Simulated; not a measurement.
Input (RI-MP2/aug-cc-pV(T+d)Z):
A basis named .json is the Basis Set Exchange file of that set.

Input:
```yaml
crystal:
  periodic: [false, false, false]
  atoms:
    - {symbol: Si, position_ang: [0.00223457, -0.00101284, 0.09492492]}
    - {symbol: H, position_ang: [0.00260731, 1.28256971, -0.65129472]}
    - {symbol: H, position_ang: [-0.03389125, -1.26838990, -0.67765412]}
basis:
  gaussian:
    orbitals: aug-cc-pV_T+d_Z.json
    fitting: {mean_field: def2-universal-jkfit, correlation: aug-cc-pVTZ-RIFIT.json}
total_charge: -1
magnetization: {spin_polarized: true, initial_magnetization: 1}
correlation: {method: mp2, electrons: outside_noble_gas}
```

End of the output:

```
integrals: 0.02 GiB planned
164 factors; integrals over basis functions are off by at most 1.1e0 eV
239 factors; integrals over basis functions are off by at most 7.0e-1 eV
mean field: 0.13 GiB planned
mean field evaluation 1: about -7891.3850 eV, gradient 8.3e0 eV
mean field evaluation 2: about -7892.2202 eV, gradient 3.0e0 eV
mean field evaluation 4: about -7892.3566 eV, gradient 4.5e-1 eV
mean field evaluation 8: about -7884.3906 eV, gradient 1.4e1 eV
mean field evaluation 16: about -7887.6426 eV, gradient 6.0e0 eV
mean field evaluation 32: about -7890.4617 eV, gradient 9.0e-1 eV
mean field evaluation 64: about -7889.0495 eV, gradient 4.1e0 eV
mean field -7892.36601544 eV, -290.0391014296 hartree, gradient 3.2e-6 eV, S^2 0.780659; 9 other end points of the search recorded, 0 dependent functions left out
5 core orbitals not correlated
reference -7892.36601544 eV, -290.0391014296 hartree; 4, 3 occupied and 92, 93 virtual orbitals, 239 factors
second order -3.45210867 eV of doubles, -0.00000000 eV of singles
Total energy: -7895.81812411 eV, -290.1659640833 hartree
```

This state (charge -1, doublet) is run at the relaxed geometry of the species with charge 0 and multiplicity 3.
